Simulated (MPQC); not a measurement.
**NaOH (SMILES [OH][Na]): MP2/pcseg-1**

Aim: the energy change on altering one bond length of NaOH at MP2/pcseg-1, from 2 runs. 

The results are computed with MPQC 2.3.1.

11 further runs of the same task are left out: 6 that didn't finish, 5 set aside as unsound or not needed.

## Step 1: The molecule

NaOH: 3 atoms, total charge 0, spin state singlet. As SMILES, `[OH][Na]`. The shape comes from GFN2-xTB, which is rough for such elements, and wasn't checked as a minimum.

Bond lengths: O1–Na2 1.811 Å, O1–H3 0.954 Å. Angles: Na2–O1–H3 155.4°.

## Step 2: A single-point energy at MP2/pcseg-1

Input file run.in:

```
molecule<Molecule>: (
  symmetry = c1
  unit = angstrom
  { atoms geometry } = {
    O  [ -0.256330 -0.157860 -0.160080 ]
    Na [ 1.317860 -0.002600 0.721650 ]
    H  [ -1.061530 0.160460 -0.561570 ]
  }
)
basis<GaussianBasisSet>: (
  name = "pcseg-1"
  molecule = $:molecule
  basisdir = "."
  puream = yes
)
mpqc: (
  checkpoint = no
  savestate = no
  restart = no
  do_energy = yes
  do_gradient = no
  optimize = no
  mole<MBPT2>: (
    molecule = $:molecule
    basis = $:basis
    memory = 1000000000
    method = mp
    nfzc = 2
    reference<CLHF>: (
      molecule = $:molecule
      basis = $:basis
      total_charge = 0
      memory = 1000000000
      print_evals = yes
      maxiter = 80
      guess_wavefunction<CLHF>: (
        molecule = $:molecule
        total_charge = 0
        memory = 1000000000
        value_accuracy = 1e-3
        basis<GaussianBasisSet>: (
          name = "STO-3G"
          molecule = $:molecule
        )
      )
    )
  )
)
```

The basis set pcseg-1 is read from a file made from the Basis Set Exchange's data (not shown).

Started as:

```
$ mpqc run.in > run.out
```

The program printed (excerpt; [...] marks lines left out):

```text
MPQC: Massively Parallel Quantum Chemistry
[...]
      CLSCF::init: total charge = 0
[...]
      nbasis = 15
[...]
      iter     1 energy = -233.3843694623 delta = 5.04866e-01
[...]
  LUMO is    11   A =   0.009192
  total scf energy = -237.2502307372
[...]
  MP2 correlation energy [au]:         -0.207506866536
  MP2 energy [au]:                   -237.457737603687
Value of the MolecularEnergy: -237.4577376037
[...]
        symmetry = c1
[...]
```

Wall time 0.84 s (1 thread of Intel Xeon at 2.50GHz (Skylake/Cascade Lake), shared host).

## Step 3: The distorted shape

Input file input.in:

```
% emacs should use -*- KeyVal -*- mode
molecule<Molecule>: (
    symmetry = c1
    unit = angstrom
    { atoms geometry } = {
        O  [ -0.177598    -0.150095    -0.115981 ]
        Na [ 1.317860    -0.002600     0.721650 ]
        H  [ -0.982798     0.168225    -0.517471 ]
    }
)
basis<GaussianBasisSet>: (
    name = "pcseg-1"
    molecule = $:molecule
    basisdir = "."
    puream = yes
)
mpqc: (
    checkpoint = no
    savestate = no
    restart = no
    do_energy = yes
    do_gradient = no
    optimize = no
    mole<MBPT2>: (
        molecule = $:molecule
        basis = $:basis
        memory = 1000000000
        method = mp
        nfzc = 2
        reference<CLHF>: (
            molecule = $:molecule
            basis = $:basis
            total_charge = 0
            memory = 1000000000
            print_evals = yes
            maxiter = 80
            guess_wavefunction<CLHF>: (
                molecule = $:molecule
                total_charge = 0
                memory = 1000000000
                value_accuracy = 1e-3
                basis<GaussianBasisSet>: (
                    name = "STO-3G"
                    molecule = $:molecule
                )
            )
        )
    )
)
```

The basis set pcseg-1 is read from a file made from the Basis Set Exchange's data (not shown).

Started as:

```
$ mpqc -o input.out input.in
```

The program printed (excerpt; [...] marks lines left out):

```text
MPQC: Massively Parallel Quantum Chemistry
[...]
      CLSCF::init: total charge = 0
[...]
      nbasis = 15
[...]
      iter     1 energy = -233.4101107685 delta = 5.05500e-01
[...]
  LUMO is    11   A =   0.011503
  total scf energy = -237.2378605808
[...]
  MP2 correlation energy [au]:         -0.207372874374
  MP2 energy [au]:                   -237.445233455180
Value of the MolecularEnergy: -237.4452334552
[...]
        symmetry = c1
[...]
```

Run time: 0.85 s. Hardware: 1 thread of Intel Xeon at 2.50GHz (Skylake/Cascade Lake), shared host.

## Step 4: Summary of results

At MP2/pcseg-1, 2 core orbitals frozen:

| quantity | value |
| --- | --- |
| first shape: total energy | -237.45774 Eh |
| first shape: HOMO energy (Hartree–Fock orbitals) | -8.97 eV |
| first shape: LUMO energy (Hartree–Fock orbitals) | 0.25 eV |
| first shape: HOMO–LUMO gap (Hartree–Fock orbitals) | 9.22 eV |
| first shape: correlation energy (2 core orbitals frozen) | -207.5 mEh |
| distorted shape: total energy | -237.44523 Eh |
| distorted shape: HOMO energy (Hartree–Fock orbitals) | -9.18 eV |
| distorted shape: LUMO energy (Hartree–Fock orbitals) | 0.31 eV |
| distorted shape: HOMO–LUMO gap (Hartree–Fock orbitals) | 9.49 eV |
| distorted shape: correlation energy (2 core orbitals frozen) | -207.4 mEh |
| energy change with the O1–Na2 bond shortened from 1.811 to 1.720 Å | 0.340 eV |

With the O1–Na2 bond shortened from 1.811 to 1.720 Å the energy rises by 0.34 eV (7.8 kcal/mol). The first shape isn't relaxed at this level, so the change isn't measured from a minimum.
